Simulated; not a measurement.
For 1T (CdI2-type) TaS2 (undistorted form, which takes a superstructure on cooling), PBE (plane waves, PAW) gives:

```
Property                          Value
------------------------------  -------
equilibrium lattice constant a  3.378 Å
c axis length                   6.831 Å
```

Q: What does HSE06 (PAW) give for the same quantities?

A: 
- lattice constant a: 3.357 Å (falls by 0.6 %)
- lattice parameter c: 6.617 Å (shrinks by 3.1 %)

Changes are worked out from the printed values.

Unless a cell is named, each level is at its own relaxed cell (PBE 22.50, HSE06 21.52 Å³/atom).

Levels without +SOC leave out spin–orbit coupling, which shifts energies and cells of such heavy elements.

Caveats: for a layered or molecular solid the relaxed cell lies over 5 % above the published volume, where the minimum can be shallow (PBE, HSE06); the cell comes from a level without a dispersion term, which matters for the spacing of layers, chains or molecules (PBE, HSE06). The program's density-functional and Hartree–Fock values are scalar-relativistic unless marked +SOC, with PAW data made under PBE.
